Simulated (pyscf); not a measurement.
`[OH2]` + `[NH2][Ti]([OH])([F])[F]` -> `[OH][Ti]([OH])([F])[F]` + `[NH3]` (four-centre exchange; singlet surface; H–O, N–Ti broken, O–Ti, H–N formed). PySCF, gas phase, ωB97X-D3(BJ)/def2-SVP geometries. Energies in kJ/mol from the separated reactants.

```json
[
 {"level": "ωB97X-D3(BJ)/def2-TZVP", "barrier": "1.1", "reaction energy": "-56.6"},
 {"level": "PBE/def2-TZVP", "barrier": "-5.2", "reaction energy": "-59.8"},
 {"level": "B3LYP-D3(BJ)/def2-TZVP", "barrier": "___", "reaction energy": "___"},
 {"level": "PBE0-D3(BJ)/def2-TZVP", "barrier": "-3.2", "reaction energy": "-56.6"},
 {"level": "M06-2X/def2-TZVP", "barrier": "-2.6", "reaction energy": "-53.4"},
 {"level": "HF/def2-TZVP", "barrier": "___", "reaction energy": "-62.9"}
]
```

Problem. Fill in the missing entries.

Solution. 
- B3LYP-D3(BJ)/def2-TZVP, barrier: 3.0
- B3LYP-D3(BJ)/def2-TZVP, reaction energy: -57.7
- HF/def2-TZVP, barrier: 57.9

On the reactant side the descent ends in an adduct with a O–Ti contact (not fully relaxed), 55.9 kJ/mol under the separated species and 57.0 kJ/mol under the saddle at ωB97X-D3(BJ)/def2-TZVP. On the product side the descent ends in an adduct with a N–Ti contact (not fully relaxed), 82.3 kJ/mol under the separated species and 139.9 kJ/mol under the saddle at ωB97X-D3(BJ)/def2-TZVP. At PBE, PBE0-D3(BJ), M06-2X the saddle lies under the separated reactants, which points to a path from their complex (located at ωB97X-D3(BJ) alone). What is counted as formed (O–Ti) is already present as a longer contact in the reactant adduct; forming that adduct is a step of its own. What is counted as broken (N–Ti) persists as a longer contact in the product adduct; parting that adduct is a step of its own. This is the saddle that the search found; another between the same sides may lie lower.
